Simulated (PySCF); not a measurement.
**C5H10O: a tour of settings**

Which settings matter for C5H10O (`C=CCCOC`)?

Computed with PySCF 2.14.0, with density-fitted response routines of our own, on a single molecule in the gas phase. Atoms count from 0, in the outputs and in this text.

## 1. The molecule as given

16 atoms, charge 0, multiplicity 1; geometry from: GFN2-xTB.

Bonds of the start (Å): C0–C1 1.32, C1–C2 1.49, C2–C3 1.53, C3–O4 1.41, O4–C5 1.40, C0–H6 1.08, C0–H7 1.08, C1–H8 1.08, C2–H9 1.09, C2–H10 1.09, C3–H11 1.10, C3–H12 1.10, C5–H13 1.10, C5–H14 1.10, C5–H15 1.09.

## 2. J couplings: HSE06/6-31++G**

What the job is given:

```
{"job": {"kind": "j", "xc": "HSE06", "basis": "6-31++G**", "grid": 1}, "charge": 0, "multiplicity": 1}
C      2.969376    -0.236637     0.531129
C      1.872874    -0.503208    -0.152553
C      0.552446    -0.838031     0.462234
C     -0.513182     0.187578     0.075592
O     -1.737536    -0.190294     0.662303
C     -2.772111     0.721284     0.407986
H      3.901729     0.000248     0.047269
H      2.981316    -0.251231     1.608701
H      1.886008    -0.481171    -1.235002
H      0.631308    -0.868852     1.549260
H      0.217452    -1.818992     0.116292
H     -0.619846     0.234861    -1.020854
H     -0.216388     1.188660     0.428513
H     -2.956755     0.827109    -0.669248
H     -2.540884     1.712085     0.821117
H     -3.663403     0.325535     0.890817
```

With the program's defaults for keys left out, this is: HSE06/6-31++G** indirect spin-spin coupling, non-relativistic, gas phase.

The run is started by

```sh
OMP_NUM_THREADS=1 python probes_run.py task.json out
```

The driver reads the jobs from task.json and runs them one after another.

The log of the run:

```text
final grid: 55800 points
cycle   1  E = -271.3741464947  dE =  5.442e-01  |g| = 5.649e-01  |ddm| = 3.715e+00
cycle   2  E = -271.2909053448  dE =  8.324e-02  |g| = 8.617e-01  |ddm| = 2.832e+00
cycle   3  E = -271.4455220118  dE = -1.546e-01  |g| = 1.090e-01  |ddm| = 2.233e+00
cycle   4  E = -271.4478419152  dE = -2.320e-03  |g| = 3.141e-02  |ddm| = 2.153e-01
cycle   5  E = -271.4480946626  dE = -2.527e-04  |g| = 5.187e-03  |ddm| = 7.469e-02
cycle   6  E = -271.4480985866  dE = -3.924e-06  |g| = 3.148e-03  |ddm| = 1.337e-02
cycle   7  E = -271.4481011156  dE = -2.529e-06  |g| = 4.822e-04  |ddm| = 3.868e-03
cycle   8  E = -271.4481011760  dE = -6.046e-08  |g| = 1.384e-04  |ddm| = 9.274e-04
cycle   9  E = -271.4481011809  dE = -4.872e-09  |g| = 2.773e-05  |ddm| = 2.452e-04
cycle  10  E = -271.4481011811  dE = -2.024e-10  |g| = 5.559e-06  |ddm| = 8.061e-05
converged SCF energy = -271.4481011811

Indirect spin-spin couplings (Hz)
  i      j    bonds     total        FC       PSO       DSO        SD
  0 C    1 C    1     86.797    94.921    -8.262     0.138         -
  0 C    2 C    2     -1.247    -0.907    -0.297    -0.043         -
  0 C    3 C    3      5.989     5.899     0.127    -0.038         -
  0 C    4 O    4     -0.496    -0.463    -0.060     0.027         -
  0 C    6 H    1    166.242   165.380     0.287     0.575         -
  0 C    7 H    1    167.424   166.568     0.241     0.615         -
  0 C    8 H    2     -3.406    -1.652    -1.194    -0.560         -
  0 C    9 H    3      5.315     5.621    -0.324     0.018         -
  0 C   10 H    3      8.589     8.817     0.174    -0.402         -
  0 C   11 H    4     -0.432    -0.372     0.185    -0.245         -
  0 C   12 H    4     -0.422    -0.430     0.025    -0.017         -
  1 C    2 C    1     57.083    58.002    -1.140     0.221         -
  1 C    3 C    2     -0.884    -0.879    -0.052     0.048         -
  1 C    4 O    3     -4.316    -4.405     0.061     0.028         -
  1 C    5 C    4      0.199     0.205     0.046    -0.052         -
  1 C    6 H    2     -4.843    -3.019    -1.265    -0.559         -
  1 C    7 H    2     -5.379    -3.454    -1.394    -0.531         -
  1 C    8 H    1    163.058   162.120     0.088     0.850         -
  1 C    9 H    2     -4.449    -4.125    -0.187    -0.137         -
  1 C   10 H    2     -9.655    -9.592     0.039    -0.101         -
  1 C   11 H    3      1.565     1.539    -0.096     0.122         -
  1 C   12 H    3      0.902     0.778     0.005     0.119         -
  2 C    3 C    1     55.292    55.617    -0.567     0.243         -
  2 C    4 O    2     -8.338    -8.453     0.134    -0.019         -
  2 C    5 C    3      5.591     5.662     0.017    -0.088         -
  2 C    6 H    3      9.755     9.995     0.233    -0.473         -
  2 C    7 H    3      6.469     6.594    -0.138     0.013         -
  2 C    8 H    2      2.725     2.874     0.063    -0.211         -
  2 C    9 H    1    149.917   148.323     0.647     0.947         -
  2 C   10 H    1    149.505   147.857     0.723     0.925         -
  2 C   11 H    2     -2.254    -2.217     0.041    -0.078         -
  2 C   12 H    2     -2.247    -2.207     0.024    -0.065         -
  2 C   13 H    4     -0.406    -0.325     0.174    -0.255         -
  2 C   14 H    4     -0.371    -0.295     0.167    -0.242         -
  2 C   15 H    4      0.258     0.346     0.223    -0.310         -
  3 C    4 O    1     11.248    11.448    -0.065    -0.135         -
  3 C    5 C    2     -1.594    -1.301    -0.255    -0.037         -
  3 C    6 H    4     -2.027    -1.990     0.191    -0.228         -
  3 C    7 H    4     -2.212    -2.197     0.086    -0.101         -
  3 C    8 H    3      2.512     2.413     0.019     0.079         -
  3 C    9 H    2     -5.335    -5.304    -0.004    -0.027         -
  3 C   10 H    2     -7.802    -7.793     0.017    -0.026         -
  3 C   11 H    1    153.366   152.274     0.042     1.050         -
  3 C   12 H    1    155.359   154.285     0.024     1.050         -
  3 C   13 H    3      1.752     1.781    -0.019    -0.010         -
  3 C   14 H    3      1.539     1.572    -0.013    -0.021         -
  3 C   15 H    3     10.036    10.292     0.351    -0.608         -
  4 O    5 C    1     10.950    11.413    -0.351    -0.113         -
  4 O    6 H    5     -0.398    -0.430    -0.093     0.125         -
  4 O    8 H    4      0.294     0.246    -0.071     0.118         -
  4 O    9 H    3     -1.206    -1.067    -0.073    -0.066         -
  4 O   10 H    3     -1.324    -1.162    -0.093    -0.069         -
  4 O   11 H    2     -2.376    -1.992    -0.484     0.100         -
  4 O   12 H    2     -2.206    -1.817    -0.491     0.102         -
  4 O   13 H    2     -2.301    -1.787    -0.664     0.151         -
  4 O   14 H    2     -2.359    -1.856    -0.653     0.149         -
  4 O   15 H    2     -9.549    -8.979    -0.661     0.091         -
  5 C    9 H    4     -0.481    -0.374     0.192    -0.298         -
  5 C   10 H    4     -0.547    -0.436     0.206    -0.316         -
  5 C   11 H    3      1.348     1.382     0.014    -0.047         -
  5 C   12 H    3      1.825     1.847    -0.003    -0.018         -
  5 C   13 H    1    148.388   147.347     0.283     0.758         -
  5 C   14 H    1    148.791   147.758     0.274     0.758         -
  5 C   15 H    1    156.346   155.384     0.243     0.718         -
  6 H    7 H    2     -3.495    -2.674     2.747    -3.568         -
  6 H    8 H    3     10.340    10.881     0.184    -0.725         -
  6 H    9 H    4     -0.771    -0.116     1.013    -1.668         -
  6 H   10 H    4     -3.323    -2.750     1.071    -1.644         -
  6 H   11 H    5     -0.173     0.090     0.546    -0.809         -
  6 H   13 H    7     -0.191    -0.008     0.405    -0.588         -
  6 H   14 H    7     -0.187    -0.022     0.349    -0.514         -
  6 H   15 H    7     -0.281    -0.045     0.519    -0.755         -
  7 H    8 H    3     14.940    16.569     1.725    -3.354         -
  7 H   10 H    4     -3.513    -3.098     0.765    -1.181         -
  7 H   11 H    5     -0.245     0.116     0.760    -1.121         -
  7 H   12 H    5      0.158     0.154    -0.078     0.082         -
  7 H   13 H    7     -0.195    -0.001     0.447    -0.641         -
  7 H   15 H    7     -0.226    -0.053     0.396    -0.569         -
  8 H    9 H    3      9.405    10.411     1.853    -2.859         -
  8 H   10 H    3      3.959     4.052     0.420    -0.512         -
  8 H   11 H    4      0.215    -0.247    -0.874     1.336         -
  8 H   12 H    4     -0.312    -0.210     0.335    -0.437         -
  8 H   14 H    6     -0.152     0.012     0.439    -0.602         -
  8 H   15 H    6     -0.212     0.043     0.633    -0.887         -
  9 H   10 H    2    -14.851   -14.512     1.674    -2.013         -
  9 H   11 H    3      9.788    10.704     1.799    -2.715         -
  9 H   12 H    3      4.250     4.260     0.159    -0.169         -
  9 H   13 H    5     -0.318     0.089     0.943    -1.350         -
  9 H   14 H    5     -0.182     0.002     0.394    -0.577         -
  9 H   15 H    5     -0.350    -0.083     0.623    -0.890         -
 10 H   11 H    3      3.986     3.996     0.225    -0.235         -
 10 H   12 H    3      9.982    10.893     1.824    -2.735         -
 10 H   13 H    5     -0.222    -0.007     0.489    -0.703         -
 10 H   14 H    5     -0.343     0.065     0.958    -1.366         -
 10 H   15 H    5     -0.389    -0.121     0.639    -0.908         -
 11 H   12 H    2    -10.162    -9.828     1.395    -1.729         -
 11 H   13 H    4      0.484     0.041    -1.031     1.474         -
 11 H   14 H    4      0.532     0.783     0.541    -0.792         -
 11 H   15 H    4     -1.062    -0.446     1.234    -1.850         -
 12 H   13 H    4      0.592     0.784     0.418    -0.609         -
 12 H   14 H    4      0.473     0.010    -1.078     1.542         -
 12 H   15 H    4     -1.051    -0.425     1.250    -1.876         -
 13 H   14 H    2    -11.247   -10.654     1.844    -2.438         -
 13 H   15 H    2    -14.118   -13.409     1.934    -2.643         -
 14 H   15 H    2    -14.056   -13.345     1.938    -2.648         -
```

Wall time 43 s (1 thread of Arm Neoverse N1, shared host); peak memory 0.91 GiB.

The basis is not made for couplings: without tight functions at the nuclei these values are rough.

Couplings of 1 Hz or more over one to four bonds, nine at most for each number, with means over like pairs (isotopes 13C, 1H, 17O):

| pair | bonds | J (Hz) | Fermi contact (Hz) | dihedral (°) |
| --- | --- | --- | --- | --- |
| C0–H7 | 1 | 167.4 | 166.6 | – |
| C0–H6 | 1 | 166.2 | 165.4 | – |
| C1–H8 | 1 | 163.1 | 162.1 | – |
| C3–H11 | 1 | 154.4 | 153.3 | – |
| C5–H13 | 1 | 151.2 | 150.2 | – |
| C2–H9 | 1 | 149.7 | 148.1 | – |
| C0–C1 | 1 | 86.8 | 94.9 | – |
| C1–C2 | 1 | 57.1 | 58.0 | – |
| C2–C3 | 1 | 55.3 | 55.6 | – |
| H9–H10 | 2 | -14.9 | -14.5 | – |
| H13–H14 | 2 | -13.1 | -12.5 | – |
| H11–H12 | 2 | -10.2 | -9.8 | – |
| C2–O4 | 2 | -8.3 | -8.5 | – |
| C1–H9 | 2 | -7.1 | -6.9 | – |
| C3–H9 | 2 | -6.6 | -6.5 | – |
| C1–H7 | 2 | -5.4 | -3.5 | – |
| C1–H6 | 2 | -4.8 | -3.0 | – |
| O4–H13 | 2 | -4.7 | -4.2 | – |
| H7–H8 | 3 | 14.9 | 16.6 | 180 |
| H6–H8 | 3 | 10.3 | 10.9 | 0 |
| H9–H11 | 3 | 9.9 | 10.8 | -180 |
| C2–H6 | 3 | 9.8 | 10.0 | 180 |
| C0–H9 | 3 | 7.0 | 7.2 | – |
| H8–H9 | 3 | 6.7 | 7.2 | – |
| C2–H7 | 3 | 6.5 | 6.6 | 0 |
| C0–C3 | 3 | 6.0 | 5.9 | 119 |
| C2–C5 | 3 | 5.6 | 5.7 | 178 |
| C3–H7 | 4 | -2.2 | -2.2 | – |
| H6–H9 | 4 | -2.0 | -1.4 | – |
| C3–H6 | 4 | -2.0 | -2.0 | – |
| H7–H10 | 4 | -1.8 | -1.5 | – |

Means hide unlike values in this fixed geometry: C1–H9 from -9.7 to -4.4 Hz; O4–H13 from -9.5 to -2.3 Hz; H8–H9 from 4.0 to 9.4 Hz. They hold only if the pairs exchange fast.

The spin-dipole term was not solved, so all couplings lack that part.

The response was solved for the nuclei of C, H alone, so couplings that need other nuclei can be missing.

Quadrupole couplings from the field gradients of the same density:

| atom | isotope | eQq/h (MHz) | η |
| --- | --- | --- | --- |
| O4 | 17O | 11.0 | 0.94 |

## 3. NMR shieldings: PBE0/pcSseg-1

The job, as its differences from that of step 2:

```diff
@@ -1,2 +1,2 @@
-{"job": {"kind": "j", "xc": "HSE06", "basis": "6-31++G**", "grid": 1}, "charge": 0, "multiplicity": 1}
+{"job": {"kind": "nmr", "xc": "PBE0", "basis": "pcSseg-1", "pop": false, "scf": {"conv": 1e-11}}, "charge": 0, "multiplicity": 1}
 C      2.969376    -0.236637     0.531129
```

With the program's defaults for keys left out, this is: GIAO PBE0/pcSseg-1 NMR shielding, non-relativistic, gas phase.

The log of the run:

```text
final grid: 120968 points
cycle   1  E = -271.3068752008  dE =  5.838e-01  |g| = 5.741e-01  |ddm| = 3.312e+00
cycle   2  E = -271.2551774449  dE =  5.170e-02  |g| = 7.948e-01  |ddm| = 1.209e+00
cycle   3  E = -271.3735752723  dE = -1.184e-01  |g| = 8.770e-02  |ddm| = 7.686e-01
cycle   4  E = -271.3749513984  dE = -1.376e-03  |g| = 2.831e-02  |ddm| = 7.847e-02
cycle   5  E = -271.3751430474  dE = -1.916e-04  |g| = 5.536e-03  |ddm| = 2.602e-02
cycle   6  E = -271.3751474265  dE = -4.379e-06  |g| = 3.410e-03  |ddm| = 6.071e-03
cycle   7  E = -271.3751503358  dE = -2.909e-06  |g| = 3.352e-04  |ddm| = 2.587e-03
cycle   8  E = -271.3751503616  dE = -2.576e-08  |g| = 1.252e-04  |ddm| = 4.113e-04
cycle   9  E = -271.3751503653  dE = -3.726e-09  |g| = 2.218e-05  |ddm| = 1.065e-04
cycle  10  E = -271.3751503654  dE = -1.211e-10  |g| = 3.984e-06  |ddm| = 2.649e-05
cycle  11  E = -271.3751503654  dE = -4.093e-12  |g| = 1.899e-06  |ddm| = 4.848e-06
converged SCF energy = -271.3751503654

GIAO shielding tensors (ppm)
atom      isotropic    diamagn.    paramagn.     s11        s22        s33       span
  0 C       63.261     252.810    -189.549    -50.354     83.059    157.079    207.433
  1 C       43.614     256.845    -213.230    -79.076     49.303    160.615    239.691
  2 C      145.268     246.747    -101.479    124.801    144.488    166.516     41.715
  3 C      108.734     248.630    -139.896     74.951     89.688    161.563     86.612
  4 O      307.487     396.616     -89.129    282.516    308.826    331.119     48.604
  5 C      125.416     243.549    -118.133     94.802     97.963    183.483     88.681
  6 H       26.383      28.507      -2.124     23.445     25.443     30.260      6.816
  7 H       26.199      30.900      -4.701     22.850     25.664     30.083      7.234
  8 H       25.681      31.803      -6.122     23.486     24.895     28.662      5.176
  9 H       29.364      32.443      -3.080     25.946     29.494     32.650      6.704
 10 H       29.109      30.919      -1.810     25.643     28.535     33.150      7.507
 11 H       28.274      33.165      -4.891     24.953     28.141     31.728      6.775
 12 H       28.553      33.166      -4.613     25.485     28.666     31.509      6.024
 13 H       28.375      29.017      -0.642     24.784     26.075     34.266      9.482
 14 H       28.348      28.987      -0.638     24.679     26.182     34.184      9.505
 15 H       27.781      27.762       0.019     23.894     25.315     34.134     10.239
```

It took 30 s on 1 thread of Arm Neoverse N1, shared host; peak memory 0.7 GiB.

The references, computed at this level on geometries of the same kind, shield at (ppm): 1H TMS 31.72, 13C TMS 186.9, 17O H2O 336.1. Their shielding less the atom's gives the shift. The references are single molecules in the gas phase, so shifts against H2O, NH3, PH3, H3PO4 or CFCl3 are not on the usual liquid scales and can be off by tens of ppm. Atoms listed in one row are averaged.

| atoms | environment | σ (ppm) | δ (ppm) | δ scaled to CDCl3 |
| --- | --- | --- | --- | --- |
| C1 | alkene CH | 43.6 | 143.3 | 138.0 |
| C0 | terminal =CH2 carbon | 63.3 | 123.7 | 118.8 |
| C3 | sp3 CH2 bonded to O | 108.7 | 78.2 | 74.4 |
| C5 | methyl carbon bonded to O | 125.4 | 61.5 | 58.1 |
| C2 | allylic sp3 CH2 | 145.3 | 41.7 | 38.7 |
| H8 | hydrogen on an alkene CH | 25.68 | 6.04 | 5.80 |
| H7 | hydrogen on a terminal =CH2 carbon | 26.20 | 5.52 | 5.31 |
| H6 | hydrogen on a terminal =CH2 carbon | 26.38 | 5.33 | 5.13 |
| H13, H14, H15 | hydrogen on a methyl carbon bonded to O | 28.17 | 3.55 | 3.45 |
| H11, H12 | hydrogen on an sp3 CH2 bonded to O | 28.41 | 3.30 | 3.22 |
| H9, H10 | hydrogen on an allylic sp3 CH2 | 29.24 | 2.48 | 2.44 |
| O4 | ether oxygen | 307.5 | 28.6 | – |

The scaled column applies a straight-line fit of computed shieldings to shifts measured in CDCl3 (root-mean-square error 0.16 ppm for H, 1.9 ppm for C).

The fields below are evaluated on a grid from the run's orbitals.

Frontier orbitals at PBE0/pcSseg-1, with the share of their density that lies nearest to each atom:

| orbital | energy (eV) | lies on |
| --- | --- | --- |
| HOMO | -7.35 | O4 61 %; 4 H atoms about 7 % each |
| LUMO | 0.39 | C0, C1 about 31 % each; H6, H7, H8 about 9 % each |

ELF in a plane through or near 7 of the atoms.

Ten even steps from ' ' (0.00) to '@' (1.00):
```
                                                        
                                                        
                                                        
                                                        
            --++::    **%%**                            
          ..%%@@##  ..@@@@@@    ::==      ::--          
          ..%%@@%%..::@@@@%%    **##::  --%%@@##        
          ..##%%##....%%@@**  ..##%%++::##@@@@@@--      
        ..::++**++----++++**====######==##@@@@@@==      
        --++**==%%##**%%++%%==--%%**%%::::%%%%**..      
      ..++##****@@--==%%**%%..==##++**::--**==::        
      ..++##++==**..::**::======++..--%%@@%%::          
        ::==....==%%%%==  ::@@@@%%..--@@@@@@**          
                ##@@@@##  ::@@@@@@--::@@@@@@##          
              ..%%@@@@##  ..@@@@@@::  ##@@@@--          
                ##@@@@==    %%@@##      ::..            
                ..--::        ..                        
                                                        
                                                        
                                                        
```
The map spans 12.8 Å across and 8.2 Å up, centred on the molecule. Atoms in the plane (x, y in Å): C1 (-1.9, -0.4), C3 (0.5, -0.2), C5 (2.9, 0.1), H8 (-1.9, -1.5), H11 (0.7, -1.3), H13 (3.1, -1.0), H15 (3.7, 0.7).

On the surface of density 0.002 e/bohr³ the electrostatic potential runs from -1.47 V near O4 to 0.69 V near H8.

(Continued in part 2 of 2.)
